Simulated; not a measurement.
We consider rock-salt TiN, described by r²SCAN (plane waves, PAW).

A relaxed, unreconstructed slab of the (100) face has 12 atoms, two equal faces of 8.957 Å² each and an energy of -17356.8709 eV. A bulk cell of 4 atoms with the same orientation and in-plane k mesh has -5786.1691 eV. Energies are extrapolated to zero smearing.

Run with plane-wave cutoff 500 eV, 14×14×1 k mesh (along the axes of the cell as run), Fermi–Dirac smearing 0.05 eV, scalar-relativistic PAW data made under PBE.

Worked out: γ = (E_slab − N E_bulk per atom)/2A = [-17356.8709 − 12 × (-5786.1691/4)]/(2 × 8.957) = 0.0913 eV/Å². With 16.022 J/m² per eV/Å² this is 1.46 J/m², or 0.82 eV per surface cell and face.
